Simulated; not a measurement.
## Nudged elastic band run: AlFH3O

The input (input.yaml):

```yaml
crystal:
  periodic: [false, false, false]
  atoms:
    - { symbol: Al, position_ang: [0.17549, -0.156447, 0.595244] }
    - { symbol: H, position_ang: [-0.166232, 1.477081, 0.817567] }
    - { symbol: O, position_ang: [1.28599, -0.47369, -0.640263] }
    - { symbol: H, position_ang: [1.940393, -1.171724, -0.678787] }
    - { symbol: H, position_ang: [-1.296029, 0.463282, 0.060323] }
    - { symbol: F, position_ang: [0.092287, -1.0904, 1.971016] }
magnetization:
  spin_polarized: true
  initial_magnetization: 1
basis:
  gaussian: { orbitals: def2-SVP }
hamiltonian:
  xc: pbe0
neb:
  order_check: false
  images: 7
  f_tol: 0.05
  max_iterations: 60
  final_atoms:
    - { symbol: Al, position_ang: [0.68670625, 0.52401833, 0.03672376] }
    - { symbol: H, position_ang: [-0.88180266, 0.04746576, 1.69355031] }
    - { symbol: O, position_ang: [1.11509714, -0.98058165, -0.67645142] }
    - { symbol: H, position_ang: [2.02311772, -1.25172673, -0.82385352] }
    - { symbol: H, position_ang: [-0.90651858, 0.85222333, -0.07587982] }
    - { symbol: F, position_ang: [-0.00470088, -0.14329705, 1.97101069] }
  initial_path:
    images:
      - { positions_ang: [[0.17549, -0.156447, 0.595244], [-0.166232, 1.477081, 0.817567], [1.28599, -0.47369, -0.640263], [1.940393, -1.171724, -0.678787], [-1.296029, 0.463282, 0.060323], [0.092287, -1.0904, 1.971016]] }
      - { positions_ang: [[0.14707051, -0.09008297, 0.44945871], [-0.12404372, 1.09689911, 1.066845], [1.36031706, -0.40571776, -0.69465703], [1.86585877, -1.17426771, -0.78270021], [-1.27715813, 0.47570671, -0.14952723], [0.05985452, -0.85443539, 2.23568077]] }
      - { positions_ang: [[0.11865101, -0.02371893, 0.30367341], [-0.08185545, 0.71671722, 1.316123], [1.43464412, -0.33774552, -0.74905106], [1.79132455, -1.17681142, -0.88661343], [-1.25828726, 0.48813142, -0.35937746], [0.02742203, -0.61847077, 2.50034554]] }
      - { positions_ang: [[0.09023152, 0.0426451, 0.15788812], [-0.03966717, 0.33653534, 1.565401], [1.50897117, -0.26977328, -0.80344509], [1.71679032, -1.17935513, -0.99052664], [-1.23941639, 0.50055614, -0.5692277], [-0.00501045, -0.38250616, 2.76501031]] }
      - { positions_ang: [[0.06181202, 0.10900914, 0.01210283], [0.00252111, -0.04364655, 1.81467899], [1.58329823, -0.20180104, -0.85783912], [1.64225609, -1.18189884, -1.09443985], [-1.22054552, 0.51298085, -0.77907793], [-0.03744294, -0.14654155, 3.02967508]] }
      - { positions_ang: [[0.21803558, 0.21276143, 0.01825806], [-0.21855983, -0.02086847, 1.78439682], [1.46624796, -0.3964962, -0.8124922], [1.7374715, -1.19935581, -1.02679327], [-1.14203878, 0.59779147, -0.6032784], [-0.02925742, -0.14573042, 2.76500898]] }
      - { positions_ang: [[0.37425914, 0.31651373, 0.0244133], [-0.43964077, 0.0019096, 1.75411465], [1.34919769, -0.59119135, -0.76714527], [1.83268691, -1.21681278, -0.95914669], [-1.06353205, 0.68260209, -0.42747887], [-0.02107191, -0.1449193, 2.50034289]] }
      - { positions_ang: [[0.53048269, 0.42026603, 0.03056853], [-0.66072171, 0.02468768, 1.72383248], [1.23214741, -0.7858865, -0.72179835], [1.92790231, -1.23426976, -0.8915001], [-0.98502531, 0.76741271, -0.25167935], [-0.0128864, -0.14410818, 2.23567679]] }
      - { positions_ang: [[0.68670625, 0.52401833, 0.03672376], [-0.88180266, 0.04746576, 1.69355031], [1.11509714, -0.98058165, -0.67645142], [2.02311772, -1.25172673, -0.82385352], [-0.90651858, 0.85222333, -0.07587982], [-0.00470088, -0.14329705, 1.97101069]] }
```

Launched with:

```bash
$ dft run input.yaml --threads 1 --pin off --max-ram 2048MiB --backend cpu --events-out ev --progress --plain --runs-dir out
```

Output, in part (warnings, iteration lines, the closing report on the highest movable image, with atoms numbered from 0):

```
NEB end point (image 0): max|allowed force component| = 1.281e-2 eV/Å (the criterion of neb.relax_end_points is 1.000e-2)
NEB end point (image 8): max|allowed force component| = 3.939e-2 eV/Å (the criterion of neb.relax_end_points is 1.000e-2)
NEB iter   1: max|band force component| = 9.809e0 eV/Å  barrier→ = 3.8068 eV  barrier← = 3.0120 eV  Δτ_max = 0.2000 Å  (253 SCF iters)
NEB iter   2: max|band force component| = 4.455e0 eV/Å  barrier→ = 2.3875 eV  barrier← = 1.5928 eV  Δτ_max = 0.1988 Å  (221 SCF iters)
NEB iter   3: max|band force component| = 4.812e0 eV/Å  barrier→ = 1.7246 eV  barrier← = 0.9298 eV  Δτ_max = 0.1011 Å  (228 SCF iters)
NEB iter   4: max|band force component| = 1.883e0 eV/Å  barrier→ = 1.4756 eV  barrier← = 0.6808 eV  Δτ_max = 0.2000 Å  (214 SCF iters)
NEB iter   5: max|band force component| = 1.493e0 eV/Å  barrier→ = 1.3119 eV  barrier← = 0.5171 eV  Δτ_max = 0.2000 Å  (227 SCF iters)
NEB iter   6: max|band force component| = 2.801e0 eV/Å  barrier→ = 1.3351 eV  barrier← = 0.5403 eV  Δτ_max = 0.1034 Å  (223 SCF iters)
NEB iter   7: max|band force component| = 3.633e0 eV/Å  barrier→ = 1.7082 eV  barrier← = 0.9134 eV  Δτ_max = 0.0500 Å  (216 SCF iters)
NEB iter   8: max|band force component| = 2.570e0 eV/Å  barrier→ = 1.3013 eV  barrier← = 0.5065 eV  Δτ_max = 0.1017 Å  (207 SCF iters)
NEB iter   9: max|band force component| = 2.124e0 eV/Å  barrier→ = 1.2080 eV  barrier← = 0.4132 eV  Δτ_max = 0.0501 Å  (211 SCF iters)
NEB iter  10: max|band force component| = 6.029e-1 eV/Å  barrier→ = 1.1264 eV  barrier← = 0.3317 eV  Δτ_max = 0.1007 Å  (205 SCF iters)
NEB iter  11: max|band force component| = 6.695e-1 eV/Å  barrier→ = 1.1006 eV  barrier← = 0.3058 eV  Δτ_max = 0.2000 Å  (202 SCF iters)
NEB iter  12: max|band force component| = 6.280e-1 eV/Å  barrier→ = 1.0353 eV  barrier← = 0.2406 eV  Δτ_max = 0.2000 Å  (207 SCF iters)
NEB iter  13: max|band force component| = 8.346e-1 eV/Å  barrier→ = 1.1173 eV  barrier← = 0.3226 eV  Δτ_max = 0.1017 Å  (208 SCF iters)
NEB iter  14: max|band force component| = 9.350e-1 eV/Å  barrier→ = 1.2530 eV  barrier← = 0.4583 eV  Δτ_max = 0.1014 Å  (201 SCF iters)
NEB iter  15: max|band force component| = 9.084e-1 eV/Å  barrier→ = 1.3532 eV  barrier← = 0.5584 eV  Δτ_max = 0.1014 Å  (201 SCF iters)
NEB iter  16: max|band force component| = 6.026e-1 eV/Å  barrier→ = 1.3600 eV  barrier← = 0.5652 eV  Δτ_max = 0.1013 Å  (199 SCF iters)
NEB iter  17: max|band force component| = 5.897e-1 eV/Å  barrier→ = 1.3901 eV  barrier← = 0.5953 eV  Δτ_max = 0.1002 Å  (202 SCF iters)
NEB iter  18: max|band force component| = 6.394e-1 eV/Å  barrier→ = 1.3890 eV  barrier← = 0.5943 eV  Δτ_max = 0.0505 Å  (193 SCF iters)
NEB iter  19: max|band force component| = 5.661e-1 eV/Å  barrier→ = 1.3670 eV  barrier← = 0.5722 eV  Δτ_max = 0.0500 Å  (202 SCF iters)
NEB iter  20: max|band force component| = 5.226e-1 eV/Å  barrier→ = 1.3286 eV  barrier← = 0.5338 eV  Δτ_max = 0.1000 Å  (198 SCF iters)
NEB iter  21: max|band force component| = 5.438e-1 eV/Å  barrier→ = 1.1579 eV  barrier← = 0.3631 eV  Δτ_max = 0.0499 Å  (201 SCF iters)
NEB iter  22: max|band force component| = 5.975e-1 eV/Å  barrier→ = 1.0568 eV  barrier← = 0.2620 eV  Δτ_max = 0.0971 Å  (195 SCF iters)
NEB iter  23: max|band force component| = 9.109e-1 eV/Å  barrier→ = 0.9605 eV  barrier← = 0.1658 eV  CI = image 3  Δτ_max = 0.1017 Å  (200 SCF iters)
NEB iter  24: max|band force component| = 8.162e-1 eV/Å  barrier→ = 0.9851 eV  barrier← = 0.1904 eV  CI = image 3  Δτ_max = 0.2000 Å  (202 SCF iters)
NEB iter  25: max|band force component| = 5.457e-1 eV/Å  barrier→ = 1.1225 eV  barrier← = 0.3277 eV  CI = image 3  Δτ_max = 0.1970 Å  (210 SCF iters)
NEB iter  26: max|band force component| = 2.818e-1 eV/Å  barrier→ = 1.0750 eV  barrier← = 0.2802 eV  CI = image 3  Δτ_max = 0.1912 Å  (200 SCF iters)
NEB iter  27: max|band force component| = 3.003e-1 eV/Å  barrier→ = 1.0816 eV  barrier← = 0.2868 eV  CI = image 3  Δτ_max = 0.1928 Å  (213 SCF iters)
NEB iter  28: max|band force component| = 1.078e-1 eV/Å  barrier→ = 1.0809 eV  barrier← = 0.2862 eV  CI = image 3  Δτ_max = 0.1841 Å  (204 SCF iters)
NEB iter  29: max|band force component| = 1.365e-1 eV/Å  barrier→ = 1.0807 eV  barrier← = 0.2859 eV  CI = image 3  Δτ_max = 0.0738 Å  (195 SCF iters)
NEB iter  30: max|band force component| = 1.224e-1 eV/Å  barrier→ = 1.0803 eV  barrier← = 0.2856 eV  CI = image 3  Δτ_max = 0.0989 Å  (187 SCF iters)
NEB iter  31: max|band force component| = 1.268e-1 eV/Å  barrier→ = 1.0803 eV  barrier← = 0.2855 eV  CI = image 3  Δτ_max = 0.0281 Å  (186 SCF iters)
NEB iter  32: max|band force component| = 9.718e-2 eV/Å  barrier→ = 1.0802 eV  barrier← = 0.2855 eV  CI = image 3  Δτ_max = 0.0496 Å  (175 SCF iters)
NEB iter  33: max|band force component| = 8.091e-2 eV/Å  barrier→ = 1.0802 eV  barrier← = 0.2855 eV  CI = image 3  Δτ_max = 0.0501 Å  (173 SCF iters)
NEB iter  34: max|band force component| = 4.383e-2 eV/Å  barrier→ = 1.0802 eV  barrier← = 0.2854 eV  CI = image 3  Δτ_max = 0.0000 Å  (354 SCF iters)
Total energy: -11395.64872636 eV, -418.7823664455 hartree
Atom 0 at     0.009571     0.168774     0.137967 Å, force    -0.001276     0.000429    -0.001640 eV/Å
Atom 1 at     0.358950     0.471689     1.980119 Å, force     0.000062    -0.000011     0.000232 eV/Å
Atom 2 at     1.130201    -0.659213    -0.836680 Å, force     0.001543     0.001333     0.004077 eV/Å
Atom 3 at     2.041861    -0.875464    -0.639528 Å, force    -0.000645    -0.001292    -0.002497 eV/Å
Atom 4 at    -1.425633     0.481617    -0.443633 Å, force    -0.000025    -0.000193    -0.000105 eV/Å
Atom 5 at    -0.083052    -0.539302     1.926856 Å, force     0.000340    -0.000266    -0.000066 eV/Å
Dipole moment:     0.304266     0.096279     0.242354 e Å
```

The forces met the threshold. A vibrational analysis at the climbing image gives one clearly imaginary mode, 800i cm⁻¹: a first-order saddle point.

Final band (atoms are numbered from 1 in the order of the input):

```csv
image,path coordinate (Å),energy (kcal/mol),Al1–H2 (Å),H2–F6 (Å)
0,0.00,0.0,1.68,2.83
1,0.71,4.9,1.90,2.51
2,1.42,8.7,2.01,1.88
3,2.14,24.9,1.90,1.10
4,2.60,21.1,2.32,0.94
5,3.05,20.5,2.61,0.93
6,3.51,20.2,2.66,0.93
7,3.97,19.3,2.59,0.93
8,4.43,18.3,2.33,0.94
```

Run time: 5 min on 1 thread of Intel(R) Xeon(R) 6975P-C (Granite Rapids), on a shared host, peak memory 0.16 GiB.
